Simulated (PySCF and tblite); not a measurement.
Results of a calculation; reference values are marked as such.
**Conformer ensemble of C₃H₄O₂, numbered as in [CH2:1]=[CH:2][O:3][CH:4]=[O:5]**

Free energies: PBE0-D3(BJ)/def2-TZVP on PBE0-D3(BJ)/def2-SVP structures plus GFN2-xTB thermal terms, symmetry and mirror images included. Conformers within 4 kcal/mol (GFN2-xTB free energy) were kept, 5 at most. GIAO shieldings: PBE0/pcSseg-1. Shifts are against TMS (¹H), TMS (¹³C) at the same level; of two unlike H on one atom, a is the less shielded. (PySCF 2.14, tblite 0.8.)

Torsions listed: C1–C2–O3–C4, C2–O3–C4–O5.

```json
{"conformer": "1", "shape": "180°, 0°", "symmetry": "Cs", "E(GFN2) kcal/mol": "0.00", "E(DFT) kcal/mol": "0.00", "G(298.15 K) kcal/mol": "0.00", "weight %": "99.2", "dipole D": "1.63"}
{"conformer": "2", "shape": "0°, 0°", "symmetry": "Cs", "E(GFN2) kcal/mol": "1.01", "E(DFT) kcal/mol": "2.84", "G(298.15 K) kcal/mol": "2.84", "weight %": "0.8", "dipole D": "1.75"}
```

Weights (%) against temperature:

```tsv
T (K)	1	2	S(mix) cal/mol/K
150	100.0	0.0	0.00
200	99.9	0.1	0.01
250	99.7	0.3	0.04
298.15	99.2	0.8	0.10
400	97.3	2.7	0.24
```

Averaged shifts at 298.15 K. ¹H: 7.80 (H2, 1H), 7.72 (H4, 1H), 5.24 (H1a, 1H), 4.88 (H1b, 1H) ppm. ¹³C: 159.7 (C4), 146.5 (C2), 103.5 (C1) ppm.

Coordinates of conformer 1 (Å):

```xyz
9

C    -1.707    0.462    0.039
C    -0.559   -0.161   -0.200
O     0.621    0.542   -0.217
C     1.762   -0.129   -0.452
O     1.857   -1.301   -0.658
H    -2.637   -0.108    0.051
H    -1.743    1.538    0.225
H    -0.452   -1.231   -0.393
H     2.605    0.590   -0.422
```

Shifts are unscaled: against experiment ¹³C can be off by 15 ppm or more and ¹H by 0.8 ppm.

Search and properties took 33 s on 1 thread of Intel Xeon Platinum 8259CL @ 2.50GHz, shared host (rough), launched as `OMP_NUM_THREADS=1 python ens_run.py task.json out`.
